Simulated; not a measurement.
Computed with an electronic-structure code on PBE0-D4/def2-TZVP structures; ΔE is electronic, products minus reactants. CBS: MP2 limit from def2 TZ/QZ plus the TZ coupled-cluster correction, frozen cores. This one scheme is used for every species. DFT in def2-TZVPP. B3LYP here is the variant with VWN-RPA as its local correlation; programs differ in this. One conformer a species, not always the lowest.

Reaction (substitution at a C–N bond): `CC(C)=CN` + HCl → `CC(C)=CCl` + NH₃

**Question.** Is it downhill or uphill in electronic energy at CCSD(T)/CBS, and by how much? (An estimate is asked.)

**Answer.** The calculation gave: Downhill: ΔE = -0.04 eV.

**Question.** What do these levels give: r2SCAN-D4, PBE0-D4, B3LYP-D4, ωB97M-V, B2PLYP, PBE, B3LYP, HF/def2-TZVPP, MP2/def2-TZVPP, CCSD(T)/def2-TZVPP, SCS-MP2/def2-QZVPP, MP2/CBS(def2)? (An estimate is asked.)

**Answer.** Computed: r2SCAN-D4 0.00, PBE0-D4 0.02, B3LYP-D4 0.01, ωB97M-V -0.01, B2PLYP -0.01, PBE 0.01, B3LYP 0.01, HF/def2-TZVPP 0.02, MP2/def2-TZVPP -0.03, CCSD(T)/def2-TZVPP 0.00, SCS-MP2/def2-QZVPP -0.04, MP2/CBS(def2) -0.06 eV.

Largest T1 diagnostic among the species: 0.010.

Wall times of runs on species here (2 to 14 atoms): B97M-V/def2-TZVPP single point (2 runs), 0.7 to 1.2 s each on 2 threads; CCSD(T)/def2-TZVPP single point (4 runs), 0.25 s to 3.7 min each on 2 to 4 threads. They ran on AMD EPYC 7R13 or Arm Neoverse V2 (where recorded). Some hosts were shared, so the times are rough. The program was a development build.
